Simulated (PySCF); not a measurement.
Isomers of C5H8O, mass 84.058 u with the commonest isotopes. The calculation used PBE0-D3(BJ)/def2-SVP geometry optimisation, gas phase (PySCF). One conformer each, none proved a minimum here; rigid rotors.

Question: Order these by radius of gyration √(Σ m r²/M), smallest first.
A. `[CH2:1]=[CH:2]/[CH:3]=[CH:4]/[O:5][CH3:6]` with C1–C2–C3–C4 180°, C3–C4–O5–C6 0°
B. `[CH3:1][CH2:2]/[CH:3]=[CH:4]/[CH:5]=[O:6]` with C1–C2–C3–C4 120°, C3–C4–C5–O6 180° (trans-2-pentenal)
C. `[CH2:1]=[CH:2]/[CH:3]=[CH:4]\[CH2:5][OH:6]` with C1–C2–C3–C4 178°, C3–C4–C5–O6 128°, C4–C5–O6–H -57°
D. `[CH3:1][C:2]#[C:3][CH2:4][CH2:5][OH:6]` with C3–C4–C5–O6 178°, C4–C5–O6–H 67° (3-pentyn-1-ol)
E. `CC1=CCCO1` (2,3-dihydro-5-methylfuran)
F. `[CH3:1]/[CH:2]=[C:3](/[CH3:4])[CH:5]=[O:6]` with C2–C3–C5–O6 180°

Answer: E (1.601 Å), F (1.831 Å), A (2.049 Å), C (2.075 Å), B (2.197 Å), D (2.288 Å).

Question: Order these by rotational constant A, smallest first.
A. 2,3-dihydro-5-methylfuran, `CC1=CCCO1`
B. `[CH3:1][C:2]#[C:3][CH2:4][CH2:5][OH:6]` with C3–C4–C5–O6 178°, C4–C5–O6–H 67°
C. `[CH3:1][CH2:2]/[CH:3]=[CH:4]/[CH:5]=[O:6]` with C1–C2–C3–C4 120°, C3–C4–C5–O6 180° (trans-2-pentenal)
D. `[CH2:1]=[CH:2]/[CH:3]=[CH:4]\[CH2:5][OH:6]` with C1–C2–C3–C4 178°, C3–C4–C5–O6 128°, C4–C5–O6–H -57°
E. `[CH2:1]=[CH:2]/[CH:3]=[CH:4]/[O:5][CH3:6]` with C1–C2–C3–C4 180°, C3–C4–O5–C6 0°
F. `[CH3:1]/[CH:2]=[C:3](/[CH3:4])[CH:5]=[O:6]` with C2–C3–C5–O6 180°

Answer: F (5676 MHz), A (7583 MHz), D (11358 MHz), E (12874 MHz), C (16453 MHz), B (19127 MHz).

Question: Order these by out-of-plane moment Σ m c² = (Ia + Ib − Ic)/2, largest first.
A. `[CH3:1]/[CH:2]=[C:3](/[CH3:4])[CH:5]=[O:6]` with C2–C3–C5–O6 180°
B. 2,3-dihydro-5-methylfuran (`CC1=CCCO1`)
C. `[CH2:1]=[CH:2]/[CH:3]=[CH:4]/[O:5][CH3:6]` with C1–C2–C3–C4 180°, C3–C4–O5–C6 0°
D. `[CH2:1]=[CH:2]/[CH:3]=[CH:4]\[CH2:5][OH:6]` with C1–C2–C3–C4 178°, C3–C4–C5–O6 128°, C4–C5–O6–H -57°
E. `[CH3:1][CH2:2]/[CH:3]=[CH:4]/[CH:5]=[O:6]` with C1–C2–C3–C4 120°, C3–C4–C5–O6 180° (trans-2-pentenal)
F. `[CH3:1][C:2]#[C:3][CH2:4][CH2:5][OH:6]` with C3–C4–C5–O6 178°, C4–C5–O6–H 67°

Answer: E (12.70 u·Å²), D (10.34 u·Å²), F (5.38 u·Å²), B (4.76 u·Å²), A (3.12 u·Å²), C (1.62 u·Å²).

```csv
SMILES,point group,Ia (u·Å²),Ib (u·Å²),Ic (u·Å²),κ,μa (D),μb (D),μc (D)
CC1=CCCO1,–,66.65,153.58,210.71,-0.66,0.37,0.56,0.00
CC#CCCO,–,26.42,418.83,434.49,-1.00,1.01,0.30,1.24
C=C/C=C\CO,C1,44.49,327.79,351.60,-0.98,1.39,0.10,0.48
C=C/C=C/OC,Cs,39.26,315.28,351.29,-0.97,0.95,0.86,0.00
C/C=C(/C)C=O,Cs,89.04,195.78,278.58,-0.60,3.27,0.79,0.01
CC/C=C/C=O,C1,30.72,387.68,393.00,-1.00,3.85,0.25,0.83
```

Time and hardware: 6 timed runs behind this (PBE0-D3(BJ)/def2-SVP geometry optimisation; inputs of 14 atoms) took 17 to 60 s of wall time each (median 33 s), on one thread of various Arm Neoverse and Intel Xeon processors (where recorded). Some hosts were shared with other jobs, which can slow a run.
